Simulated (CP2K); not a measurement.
# PM3 run of AlH3 (SMILES [AlH3])

Aim: the vertical singlet–triplet gap of AlH3 at PM3, from 2 runs. 

The calculation is run with CP2K 2026.2.

4 further runs of the same task are left out: 2 that didn't finish, 2 set aside as unsound or not needed.

## 1. The system as given

AlH3 has 4 atoms, charge 0, and is taken as a singlet. As SMILES, `[AlH3]`. Geometry: relaxed at PBE0-D4/def2-TZVP.

Bond lengths: Al1–H2 1.586 Å, Al1–H3 1.586 Å, Al1–H4 1.586 Å. Angles: H2–Al1–H3 120.0°, H2–Al1–H4 120.0°, H3–Al1–H4 120.0°.

## 2. A single-point energy at PM3

Contents of calc.inp:

```
&GLOBAL
  PROJECT_NAME calc
  RUN_TYPE ENERGY
  PRINT_LEVEL MEDIUM
&END
&FORCE_EVAL
  METHOD Quickstep
  &DFT
    CHARGE 0
    MULTIPLICITY 1
    &QS
      METHOD PM3
      EPS_DEFAULT 1.0E-10
      &SE
        &COULOMB
          CUTOFF [angstrom] 50
          RC_RANGE [angstrom] 0
        &END
        &EXCHANGE
          CUTOFF [angstrom] 50
          RC_RANGE [angstrom] 0
        &END
      &END
    &END
    &POISSON
      PERIODIC NONE
      POISSON_SOLVER ANALYTIC
    &END
    &SCF
      SCF_GUESS ATOMIC
      EPS_SCF 1.0E-06
      MAX_SCF 50
      &OT ON
        MINIMIZER CG
        PRECONDITIONER FULL_ALL
      &END
      &OUTER_SCF
        EPS_SCF 1.0E-06
        MAX_SCF 5
      &END
    &END
    &PRINT
      &MOMENTS
        PERIODIC F
        REFERENCE COM
        MAX_MOMENT 1
      &END
      &MO_CUBES
        NLUMO 5
        NHOMO -1
        WRITE_CUBE F
      &END
      &HIRSHFELD OFF
      &END
    &END
  &END
  &SUBSYS
    &CELL
      ABC [angstrom] 10.1 9.5 10.7
      PERIODIC NONE
    &END
    &COORD
      Al     0.013700    -0.014800    -0.005100
      H      0.633200     0.670900     1.283600
      H     -1.340800    -0.832000     0.105100
      H      0.749400     0.115700    -1.403900
    &END
    &TOPOLOGY
      &CENTER_COORDINATES
      &END
    &END
  &END
&END
```

Started as:

```sh
$ OMP_NUM_THREADS=1 cp2k.psmp -i calc.inp > calc.out 2>&1
```

What it wrote (excerpt; [...] marks lines left out):

```text
CP2K| version string:                                       CP2K version 2026.2
[...]
 GLOBAL| Method name                                                        CP2K
[...]
 GLOBAL| Run type                                                         ENERGY
[...]
                             - Atoms:                                          4
[...]
                             - Spherical basis functions:                      7
[...]
 Number of electrons:                                                          6
[...]
     1 OT CG       0.15E+00    0.0     0.38639533        -2.6219555730 -2.62E+00
[...]
    37 OT CG       0.14E+00    0.0     0.00000088        -3.4016555026 -3.03E-12
  *** SCF run converged in    37 steps ***
  Core-core repulsion energy [eV]:                             72.92932033971711
  Core Hamiltonian energy [eV]:                              -116.52868785257216
  Two-electron integral energy [eV]:                          -97.92877223313980
  Electronic energy [eV]:                                    -165.49307396914207
  Total energy [eV]:                                          -92.56375362942495
  Atomic reference energy [eV]:                                96.30980751310079
  Heat of formation [kcal/mol]:                                86.38606160972921
[...]
 SE_DIPOLE| Moment [Debye]          0.00101274      -0.00163434       0.00036209
 SE_DIPOLE| Derivative [a.u.]       0.00000000       0.00000000       0.00000000
 *** WARNING in qs_scf_post_se.F:140 :: Printing of MO cube files not ***
 *** implemented for Semi-Empirical method.                           ***
 ENERGY| Total FORCE_EVAL ( QS ) energy [hartree]             -3.401655502615046
[...]
```

It took 0.46 s on 1 thread of Arm Neoverse V2, shared host.

## 3. The triplet

Contents of molecule.inp:

```
&GLOBAL
 PROJECT_NAME molecule
 RUN_TYPE ENERGY
 PRINT_LEVEL MEDIUM
&END

&FORCE_EVAL
 METHOD Quickstep
 &DFT
  MULTIPLICITY 3
  LSD T
  &QS
   METHOD PM3
   EPS_DEFAULT 1.0E-10
   &SE
    &COULOMB
     CUTOFF [angstrom] 50
     RC_RANGE [angstrom] 0
    &END
    &EXCHANGE
     CUTOFF [angstrom] 50
     RC_RANGE [angstrom] 0
    &END
   &END
  &END
  &POISSON
   PERIODIC NONE
   POISSON_SOLVER ANALYTIC
  &END
  &SCF
   SCF_GUESS ATOMIC
   EPS_SCF 1.0E-06
   MAX_SCF 50
   &OT
    MINIMIZER CG
    PRECONDITIONER FULL_ALL
   &END
   &OUTER_SCF
    EPS_SCF 1.0E-06
    MAX_SCF 5
   &END
  &END
  &PRINT
   &MOMENTS
    PERIODIC F
    REFERENCE COM
    MAX_MOMENT 1
   &END
   &MO_CUBES
    NLUMO 5
    NHOMO -1
    WRITE_CUBE F
   &END
   &HIRSHFELD OFF
   &END
  &END
 &END
 &SUBSYS
  &CELL
   ABC 10.1 9.5 10.7
   PERIODIC NONE
  &END
  &COORD
   Al     0.013700    -0.014800    -0.005100
   H      0.633200     0.670900     1.283600
   H     -1.340800    -0.832000     0.105100
   H      0.749400     0.115700    -1.403900
  &END
  &TOPOLOGY
   &CENTER_COORDINATES
   &END
  &END
 &END
&END
```

Started as:

```sh
$ OMP_NUM_THREADS=1 cp2k.psmp molecule.inp > molecule.out
```

What it wrote (excerpt; [...] marks lines left out):

```text
CP2K| version string:                                       CP2K version 2026.2
[...]
 GLOBAL| Method name                                                        CP2K
[...]
 GLOBAL| Run type                                                         ENERGY
[...]
                             - Atoms:                                          4
[...]
                             - Spherical basis functions:                      7
[...]
 Number of electrons:                                                          4
[...]
     1 OT CG       0.15E+00    0.0     0.14253918        -2.7295319282 -2.73E+00
[...]
    44 OT CG       0.11E+01    0.0     0.00000086        -3.3208782122 -5.42E-11
  *** SCF run converged in    44 steps ***
  Core-core repulsion energy [eV]:                             72.92932033971711
  Core Hamiltonian energy [eV]:                              -112.62255068128943
  Two-electron integral energy [eV]:                         -101.34492286023628
  Electronic energy [eV]:                                    -163.29501211140757
  Total energy [eV]:                                          -90.36569177169045
  Atomic reference energy [eV]:                                96.30980751310079
  Heat of formation [kcal/mol]:                               137.07457623352994
[...]
 SE_DIPOLE| Moment [Debye]         -0.42643058      -0.39702816      -0.83936493
 SE_DIPOLE| Derivative [a.u.]       0.00000000       0.00000000       0.00000000
 *** WARNING in qs_scf_post_se.F:140 :: Printing of MO cube files not ***
 *** implemented for Semi-Empirical method.                           ***
 ENERGY| Total FORCE_EVAL ( QS ) energy [hartree]             -3.320878212150089
[...]
```

It took 1.6 s on 1 thread of Arm Neoverse V2, shared host.

## 4. Results

Level: PM3.

| quantity | value |
| --- | --- |
| singlet: total energy | -3.40166 Eh |
| singlet: dipole moment | 0.00 D |
| singlet: heat of formation | 86.4 kcal/mol |
| triplet: total energy | -3.32088 Eh |
| triplet: dipole moment | 1.02 D |
| triplet: heat of formation | 137.1 kcal/mol |
| vertical energy of the triplet above the singlet | 2.198 eV |

What this shows: At this shape the triplet lies 2.20 eV (212 kJ/mol) above the singlet.
